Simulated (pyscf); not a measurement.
Thermochemistry of product channels of HO–GaH₂ + HO–SiH₃ on the singlet surface, in kcal/mol, from ωB97M-D3(BJ)/def2-TZVP energies (ideal gas, 1 atm, RRHO with modes under 100 cm⁻¹ raised to 100, one conformer, R ln 2 for chiral ones without a mode under 150 cm⁻¹). Optimised with ωB97X-D3(BJ)/def2-SVP in PySCF. In the conformer of HO–SiH₂–O–GaH₂ used here, the hydroxyl oxygen also coordinates Ga, which closes a four-membered ring; the other two Ga products are open chains.

```csv
products,ΔE,ΔH(298 K),ΔG(298 K),ΔG(900 K)
HO–SiH₂–O–GaH₂ + H₂,___,-28.4,-24.2,-17.1
HO–GaH–O–SiH₃ + H₂,___,-16.2,-13.6,-9.7
HO–SiH₂–GaH–OH + H₂,+3.8,+3.0,+5.7,+9.2
```

### Question
Complete the blanks.

### Answer

- HO–SiH₂–O–GaH₂ + H₂, ΔE: -26.1
- HO–GaH–O–SiH₃ + H₂, ΔE: -14.2

These are energies of the channels, which say nothing of barriers. Elements up to Kr have no core potential and no relativistic terms here.
